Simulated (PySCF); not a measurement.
Screening by computed properties: pick the candidate that meets the target.

Species are written as SMILES; each is one conformer at its optimised geometry, gas phase, non-relativistic unless stated. Electronic properties by PySCF.

The conformers computed, where there is a choice (atom-mapped SMILES and torsion angles):
- `[CH3:1][CH:2]([CH3:3])[C:4]([NH2:5])=[O:6]`: C1–C2–C4–N5 80°, H–N5–C4–C2 -177°, H–N5–C4–C2 3°
- `[CH3:1][CH2:2][CH2:3][O:4][CH3:5]`: C1–C2–C3–O4 180°, C2–C3–O4–C5 180°

(1) Wanted: HOMO–LUMO gap below 6.4 eV (PBE0/pcSseg-1) and smallest rotational constant below 1.9 GHz (PBE0-D3(BJ)/def2-SVP), at PBE0-D3(BJ)/def2-SVP geometries. Which candidate meets both?
A. `Fc1ccccc1`
B. `CCCOC`
C. `CC(C)C(N)=O`
D. `c1ccsc1Cl`

## Answers

(1) D. Computed values:
```csv
species,HOMO–LUMO gap,smallest rotational constant
c1ccsc1Cl,6.07 eV,1.389 GHz
Fc1ccccc1,6.71 eV,1.772 GHz
CC(C)C(N)=O,8.00 eV,2.280 GHz
CCCOC,8.86 eV,2.028 GHz
```

Run times: 8 timed runs behind this (inputs of 9 to 15 atoms) took 7.6 to 53 s of wall time each (median 17 s), on one thread of Intel Xeon at 2.3 GHz (where recorded). Some hosts were shared with other jobs.
